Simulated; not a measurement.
**What each rung costs, and what it gives**

The pair of H₂O (SMILES O, atoms 1–3) and C₂H₄O (SMILES CC=O, atoms 4–10), both closed shells, in one local arrangement (a lower one may exist), relaxed at PBE0-D4/def2-TZVP:

O1  (-0.530, 0.138, -2.744)
H2  (-0.044, -0.078, -3.541)
H3  (-0.196, -0.470, -2.066)
C4  (0.179, 0.093, 1.834)
C5  (0.029, -0.010, 0.356)
O6  (0.291, -0.998, -0.284)
H7  (0.853, 0.922, 2.072)
H8  (0.558, -0.837, 2.256)
H9  (-0.790, 0.345, 2.277)
H10  (-0.350, 0.894, -0.161)
(Å)

Interaction energies are counterpoise-corrected; the time is that of the whole pair.

Computed with an electronic-structure code (basis: as named in each row); correlated methods freeze the cores. B3LYP uses VWN-RPA correlation. Extrapolation: Hartree–Fock as exp(−7.88 √X), correlation as X^−2.97.

Times are rough, for one single point on 4 threads of a shared host (Intel Xeon 6975P-C).

The estimate by CCSD(T) at an estimated basis limit (MP2 extrapolated from triple and quadruple zeta, plus CCSD(T) − MP2 in triple zeta) is -5.82 kcal/mol.

```csv
method,basis,time (s),interaction energy (kcal/mol),method less estimate
HF,STO-3G,under 1,0.44,6.27
PBE-D4,STO-3G,under 1,-2.97,2.85
SPW92,def2-SVP,under 1,-8.23,-2.41
B3LYP-D4,6-31G,under 1,-6.72,-0.90
PBE-D4,def2-SVP,under 1,-5.35,0.48
PBE0-D4,def2-SVP,under 1,-5.60,0.22
PBE-D4,def2-TZVPPD,under 1,-5.94,-0.12
revPBE-D4,def2-TZVPPD,1,-5.10,0.72
wB97M-V,def2-SVP,1,-5.30,0.52
BLYP-D4,def2-TZVPPD,1,-5.48,0.34
B3LYP-D4,def2-TZVPPD,1,-5.89,-0.07
HSE06-D4,def2-TZVPPD,1,-6.00,-0.18
CCSD(T),def2-SVP,1,-3.56,2.26
PBE0-D4,def2-TZVPPD,1,-6.04,-0.21
r2SCAN-D4,def2-TZVPPD,2,-6.16,-0.34
B2PLYP,def2-TZVPPD,3,-5.20,0.62
wB97X-V,def2-TZVPPD,3,-5.91,-0.09
B97M-V,def2-TZVPPD,3,-5.73,0.09
wB97M-V,def2-TZVPPD,3,-5.87,-0.05
MP2,def2-QZVPPD,13,-5.57,0.25
CCSD(T),def2-TZVPPD,35,-5.33,0.49
```

T1 diagnostic: at most 0.015.
